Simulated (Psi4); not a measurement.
**CH3Cl (chloromethane): levels of theory compared**

Aim: a comparison of 3 runs (BHLYP/def2-TZVPP, PBE0/def2-TZVPP, r2SCAN/def2-TZVPP) of CH3Cl (chloromethane). 

Program for the calculation: Psi4 1.11.

1 further run of the same task is left out (it didn't finish).

### Step 1. The system as given

CH3Cl has 5 atoms, charge 0, and is taken as a singlet. SMILES: `CCl`. The C1–H3 distance was set to 1.631 Å, away from the relaxed value. At this shape a bond of the SMILES string is far longer than usual.

Bond lengths: C1–Cl2 1.773 Å, C1–H4 1.088 Å, C1–H5 1.088 Å. Angles: Cl2–C1–H4 108.7°, Cl2–C1–H5 108.6°, H4–C1–H5 110.3°. A long bond or contact: C1–H3 1.631 Å.

### Step 2. Energy and forces at BHLYP/def2-TZVPP (run 1)

The input, job.dat:

```
memory 1.6 GB

molecule {
  0 1
  C     -0.038947     0.372715    -0.345416
  Cl     1.551353     0.071915    -1.069216
  H     -0.284800    -0.715400     0.844700
  H     -0.798047     0.265615    -1.116816
  H     -0.051847     1.382415     0.058384
  symmetry c1
  no_reorient
  no_com
}

set globals {
  puream               true
  e_convergence        1e-09
  d_convergence        1e-08
  scf_type             pk
  dft_radial_points    99
  dft_spherical_points 590
}

e, wfn = gradient("bhhlyp/def2-TZVPP", return_wfn=True)
oeprop(wfn, "WIBERG_LOWDIN_INDICES", "MAYER_INDICES", "LOWDIN_CHARGES")
print_variables()
```

Command:

```sh
$ psi4 job.dat job.out -n 1
```

job.out:

```text
[...]
  Running in c1 symmetry.
[...]
  Nuclear repulsion =   49.878094307413228
[...]
  Multiplicity = 1
[...]
  Nalpha       = 13
  Nbeta        = 13
[...]
    Number of basis functions: 115
[...]
   @RKS iter   1:  -499.93903573421500   -3.67122e-01   3.65165e-03 DIIS/ADIIS
[...]
   @RKS iter  10:  -500.02898471537077   -8.86757e-12   9.69876e-09 DIIS
[...]
    Orbital Energies [Eh]
    ---------------------
    Doubly Occupied:
       1A   -102.792498     2A    -10.682492     3A     -9.879129
       4A     -7.529984     5A     -7.523928     6A     -7.523706
       7A     -0.969243     8A     -0.757519     9A     -0.530730
      10A     -0.487695    11A     -0.443611    12A     -0.364541
      13A     -0.342755
[...]
  @RKS Final Energy:  -500.02898471537077
   => Energetics <=
    Nuclear Repulsion Energy =             49.8780943074132281
    One-Electron Energy =                -787.4259104558145737
    Two-Electron Energy =                 255.3253303962856648
    DFT Exchange-Correlation Energy =     -17.8064989632550770
    Empirical Dispersion Energy =           0.0000000000000000
    VV10 Nonlocal Energy =                  0.0000000000000000
    Total Energy =                       -500.0289847153707683
[...]
  -Total Gradient:
     Atom            X                  Y                   Z
    ------   -----------------  -----------------  -----------------
       1        0.007029237607     0.047756319319    -0.049833058814
       2        0.008029539423    -0.000106087399    -0.004992323711
       3       -0.011760452876    -0.066528188369     0.070686693336
       4       -0.003326435553     0.006938950407    -0.010563605163
       5        0.000028151338     0.011938951853    -0.005297679675
[...]
```

Wall time 32 s (1 thread of Intel Xeon Platinum 8259CL at 2.50GHz (Skylake/Cascade Lake), shared host); peak memory 0.68 GiB.

### Step 3. A single-point energy at PBE0/def2-TZVPP (run 2)

The input, job.json:

```json
{
  "schema_name": "qcschema_input",
  "schema_version": 1,
  "molecule": {
    "schema_name": "qcschema_molecule",
    "schema_version": 2,
    "symbols": ["C", "Cl", "H", "H", "H"],
    "geometry": [-0.07359916, 0.70432927, -0.65274164, 2.93163229, 0.13589965, -2.02052541, -0.538194, -1.35191007, 1.59625166, -1.50809026, 0.5019396, -2.11047637, -0.09797663, 2.61238574, 0.11032977],
    "molecular_charge": 0,
    "molecular_multiplicity": 1,
    "fix_symmetry": "c1"
  },
  "driver": "energy",
  "model": {
    "method": "pbe0",
    "basis": "def2-TZVPP"
  },
  "keywords": {
    "puream": true,
    "e_convergence": 1e-09,
    "d_convergence": 1e-08,
    "scf_type": "pk",
    "dft_radial_points": 99,
    "dft_spherical_points": 590,
    "scf_properties": ["LOWDIN_CHARGES", "DIPOLE", "WIBERG_LOWDIN_INDICES"]
  }
}
```

Command:

```sh
$ psi4 --qcschema job.json -n 1 --memory 1600MB
```

stdout:

```text
[...]
  Running in c1 symmetry.
[...]
  Nuclear repulsion =   49.878094376736271
[...]
  Multiplicity = 1
[...]
  Nalpha       = 13
  Nbeta        = 13
[...]
    Number of basis functions: 115
[...]
   @RKS iter   1:  -499.70824831489597   -2.50425e-01   4.76660e-03 DIIS/ADIIS
[...]
   @RKS iter  11:  -499.85937497173416    2.84217e-13   2.78712e-09 DIIS
[...]
  @RKS Final Energy:  -499.85937497173416
   => Energetics <=
    Nuclear Repulsion Energy =             49.8780943767362714
    One-Electron Energy =                -787.4285541135493531
    Two-Electron Energy =                 263.7326600834211945
    DFT Exchange-Correlation Energy =     -26.0415753183422503
    Empirical Dispersion Energy =           0.0000000000000000
    VV10 Nonlocal Energy =                  0.0000000000000000
    Total Energy =                       -499.8593749717341552
[...]
 Multipole Moments:
 ------------------------------------------------------------------------------------
     Multipole            Electronic (a.u.)      Nuclear  (a.u.)        Total (a.u.)
 ------------------------------------------------------------------------------------
 L = 1.  Multiply by 2.5417464519 to convert [e a0] to [Debye]
 Dipole X            :          3.9313616           -4.4812708           -0.5499092
 Dipole Y            :         -0.2948350            0.5076751            0.2128400
 Dipole Z            :         -2.2157637            2.3626328            0.1468692
 Magnitude           :                                                    0.6076772
[...]
```

The result, in JSON:

```text
{
 "driver": "energy",
 "model": {
  "method": "pbe0",
  "basis": "def2-TZVPP"
 },
 "success": true,
 "return_result": -499.85937497173416,
 "properties": {
  "calcinfo_nbasis": 115,
  "calcinfo_nmo": 115,
  "calcinfo_nalpha": 13,
  "calcinfo_nbeta": 13,
  "calcinfo_natom": 5,
  "nuclear_repulsion_energy": 49.87809437673627,
  "return_energy": -499.85937497173416,
  "scf_one_electron_energy": -787.4285541135494,
  "scf_two_electron_energy": 263.7326600834212,
  "scf_xc_energy": -26.04157531834225,
  "scf_dipole_moment": [-0.5499092456094457, 0.21284002993510714, 0.1468691816339187],
  "scf_total_energy": -499.85937497173416,
  "scf_iterations": 11
 }
}
```

It took 25 s on 1 thread of Intel Xeon Platinum 8259CL at 2.50GHz (Skylake/Cascade Lake), shared host; peak memory 0.68 GiB.

### Step 4. Energy and forces at r2SCAN/def2-TZVPP (run 3)

The input, calc.in:

```
memory 1.6 GB

molecule {
  0 1
  C     -0.07359916     0.70432927    -0.65274164
  Cl     2.93163229     0.13589965    -2.02052541
  H     -0.53819400    -1.35191007     1.59625166
  H     -1.50809026     0.50193960    -2.11047637
  H     -0.09797663     2.61238574     0.11032977
  units au
  symmetry c1
  no_reorient
  no_com
}

set {
  puream               true
  e_convergence        1e-09
  d_convergence        1e-08
  scf_type             pk
  dft_radial_points    99
  dft_spherical_points 590
}

E, wfn = gradient("r2scan/def2-TZVPP", return_wfn=True)
oeprop(wfn, "MULLIKEN_CHARGES", "QUADRUPOLE", "MAYER_INDICES", title="R2SCAN")
```

Command:

```sh
$ psi4 -i calc.in -o calc.out -n 1
```

calc.out:

```text
[...]
  Running in c1 symmetry.
[...]
  Nuclear repulsion =   49.878094376736279
[...]
  Multiplicity = 1
[...]
  Nalpha       = 13
  Nbeta        = 13
[...]
    Number of basis functions: 115
[...]
   @RKS iter   1:  -499.78321276778729   -1.52074e-01   5.75238e-03 ADIIS/DIIS
[...]
   @RKS iter  12:  -500.00518551587231   -2.16005e-12   1.66175e-09 DIIS
[...]
  @RKS Final Energy:  -500.00518551587231
   => Energetics <=
    Nuclear Repulsion Energy =             49.8780943767362785
    One-Electron Energy =                -787.4077646062785334
    Two-Electron Energy =                 272.1258802017167682
    DFT Exchange-Correlation Energy =     -34.6013954880468191
    Empirical Dispersion Energy =           0.0000000000000000
    VV10 Nonlocal Energy =                  0.0000000000000000
    Total Energy =                       -500.0051855158723129
[...]
  -Total Gradient:
     Atom            X                  Y                   Z
    ------   -----------------  -----------------  -----------------
       1        0.003417082575     0.047518883271    -0.047313930518
       2        0.006724971713    -0.000252003198    -0.004025576892
       3       -0.010086283470    -0.060779191211     0.064160631857
       4        0.001327349869     0.007759858907    -0.005424476013
       5       -0.000204715289     0.005446547797    -0.007854084807
[...]
  Mulliken Charges: (a.u.)
   Center  Symbol    Alpha    Beta     Spin     Total
       1     C     3.07268  3.07268  0.00000 -0.14536
       2    CL     8.56665  8.56665  0.00000 -0.13329
       3     H     0.48160  0.48160  0.00000  0.03680
       4     H     0.43954  0.43954  0.00000  0.12092
       5     H     0.43953  0.43953  0.00000  0.12093
   Total alpha = 13.00000, Total beta = 13.00000, Total charge = -0.00000
  Mayer Bond Indices:
[...]
```

Wall time 69 s (1 thread of Intel Xeon Platinum 8259CL at 2.50GHz (Skylake/Cascade Lake), shared host); peak memory 0.68 GiB.

### Step 5. The series

```
run              level      task  energy (Eh)  dipole moment (D)  HOMO energy (eV)  LUMO energy (eV)  wall time
  1   BHLYP/def2-TZVPP  gradient  -500.028985               1.61             -9.33              0.14       32 s
  2    PBE0/def2-TZVPP    energy  -499.859375               1.54             -8.15             -0.79       25 s
  3  r2SCAN/def2-TZVPP  gradient  -500.005186               1.53             -7.17             -1.56       69 s
```

### Step 6. Results

| quantity | value |
| --- | --- |
| run 3: total energy | -500.00519 Eh |
| run 3: dipole moment | 1.53 D |
| run 3: HOMO energy | -7.17 eV |
| run 3: LUMO energy | -1.56 eV |
| run 3: HOMO–LUMO gap | 5.61 eV |
| run 3: largest force on an atom | 4.574 eV/Å |

What this shows: The dipole moment (its size) runs from 1.53 D (r2SCAN/def2-TZVPP) to 1.61 D (BHLYP/def2-TZVPP). The HOMO–LUMO gap runs from 5.61 eV (r2SCAN/def2-TZVPP) to 9.46 eV (BHLYP/def2-TZVPP). Totals of different functionals can't be ranked against each other. All runs together took 2.1 min, the longest 69 s.
